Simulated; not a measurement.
Relaxed structures of CH$_{2}$NS$_{2}$ (charge -1), singlet (PBE0-D4/def2-TZVPD; forces vanish, vibrations not checked; lower isomers may exist, and structures with a doubtful reference or unclear bonds are left out; Å). Computed with an electronic-structure code (basis: def2-TZVPPD); correlated methods freeze the cores.

(1) Rank them by CCSD(T) energy, lowest first, and give each one's height above the lowest. Links in brackets join atoms within 1.22 times the sum of their covalent radii (1.1 for two metals). (An estimate is asked for; the value comes from the calculation.)
A.
CH₂NS₂ ([NH2][C][S][S]), total charge -1
```
6
angstrom
N -0.6070 0.2765 0.1329
C 0.2954 -0.4604 -0.5398
S 1.7772 -1.0595 -3.1827
S 0.4247 0.0332 -2.1446
H -0.7735 0.0770 1.1018
H -1.1509 1.0410 -0.2678
```
B.
CH₂NS₂ ([C][S]([NH2])[S]), total charge -1
```
6
angstrom
N -0.6908 0.6630 0.1645
C 1.5438 -0.8947 1.1483
S 0.7752 -0.3072 -0.0539
S 0.8585 -0.2499 -2.0750
H -1.0916 0.3251 1.0355
H -1.3079 0.4426 -0.6127
```
C.
CH₂NS₂ ([NH2][C]([S])[S]), total charge -1
```
6
angstrom
N -0.6380 0.4140 0.1896
C 0.5347 -0.2091 -0.1360
S 1.4611 -0.7878 1.1622
S 0.9017 -0.2974 -1.7901
H -0.9695 0.2997 1.1329
H -1.2900 0.5806 -0.5586
```
D.
CH₂NS₂ ([NH][C]([S])[SH]), total charge -1
```
6
angstrom
N -1.0662 0.1673 0.0574
C 0.1774 0.0641 -0.2441
S 1.2185 0.0160 1.2415
S 0.9630 -0.0306 -1.7655
H 2.3810 -0.0889 0.5839
H -1.5891 0.1885 -0.8168
```

No T1 diagnostic of these runs exceeds 0.029.

Results:

(1) Computed: C (0.00 kcal/mol), D (10.48 kcal/mol), A (50.41 kcal/mol), B (112.31 kcal/mol). Heights count from the lowest.

For scale, one of the runs: CCSD(T)/def2-TZVPPD, 210 basis functions, launched by `dft run in.yaml --threads 2 --pin off --events-out ev --progress --plain --max-ram 4352MiB`. The run took 96 s on 2 CPU threads of an Arm Neoverse V2 (shared host), with 2.8 GiB of host memory at its peak.
